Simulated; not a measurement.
The input, for the program:

```yaml
crystal:
  periodic: [false, false, false]
  atoms:
    - {symbol: C, position_ang: [0.000000, 0.000000, 0.000000]}
    - {symbol: S, position_ang: [0.000000, 0.000000, 1.653700]}
basis:
  gaussian: {orbitals: 6-31G}
total_charge: 1
magnetization: {spin_polarized: false, initial_magnetization: 3}
hamiltonian: {xc: {name: PBE0}}
correlation: {method: ccsd_t, frozen_orbitals: {C: 20}}
output: {forces: true}
```

```sh
$ dft run in.yaml --threads 1 --pin off --events-out ev --progress --plain --max-ram 2393MiB
```

**Question.** What does the program do with this input?

**Answer.** Refused. The input was made wrong on purpose (wrong frozen-orbital counts), so the run isn't a sound calculation of what was asked.
```
Error: "frozen_orbitals" has no count for S
```

Cost: the CCSD(T)/6-31G run behind this (2 atoms in its input) lasted 0.03 s of wall time on one thread of Arm Neoverse V1. The host was shared, and the program was a development build.
